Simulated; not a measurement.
Input (PBE0/def2-SVP):

Input:
```yaml
crystal:
  periodic: [false, false, false]
  atoms:
    - {symbol: S, position_ang: [-0.00000000, -0.00000000, -0.07936290]}
    - {symbol: H, position_ang: [0.00000000, 0.00000000, 1.26980637]}
basis:
  gaussian:
    orbitals: def2-SVP
hamiltonian:
  xc: {name: PBE0}
total_charge: -1
```

Output:

```
WARN dft: RAYON_NUM_THREADS=1 ignored (pool sized by the plan → 1); use --threads N
Functional definition: PBE0
integrals: 0.00 GiB planned
213 factors; integrals over basis functions are off by at most 1.1e-3 eV
mean field: 0.05 GiB planned
mean field evaluation 1: about -10844.1637 eV, gradient 7.5e0 eV
mean field evaluation 2: about -10844.2477 eV, gradient 4.5e0 eV
mean field evaluation 4: about -10844.2982 eV, gradient 3.4e-1 eV
mean field evaluation 8: about -10844.2975 eV, gradient 2.7e-4 eV
mean field -10844.29748791 eV, -398.5205821520 hartree, gradient 2.2e-5 eV, S^2 0.000000; 0 other end points of the search recorded, 0 dependent functions left out
reference -10844.29749975 eV, -398.5205825871 hartree; 9, 9 occupied and 14, 14 virtual orbitals, 213 factors
Total energy: -10844.29749975 eV, -398.5205825871 hartree
```
